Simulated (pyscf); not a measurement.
Optimised with ωB97X-D3(BJ)/def2-SVP in PySCF. MP2 and CC: frozen core, UHF for open shells. ΔMP2 is the change of the MP2 total energy from the triple- to the quadruple-zeta basis.

Q: Estimate the classical barrier height and the reaction energy of HC≡C–CH=O (SMILES C#CC=O) -> C₃H₂O (SMILES O=c1cc1) at CCSD(T)/def2-TZVPP + ΔMP2(QZVPP). The step runs on the singlet surface, breaks C–H and forms C–C, C–H; take the reactant's lowest minimum found as zero.

A: ΔE‡ = 286.6 kJ/mol, ΔE = +26.7 kJ/mol. Zero-point energy shifts the barrier by -16.4 kJ/mol. It is a rearrangement, with an imaginary mode of 1312i cm⁻¹. One saddle was located; it need not be the lowest between these sides. The CCSD(T) − MP2 part came from the unnamed code, without density fitting, on the same reference.
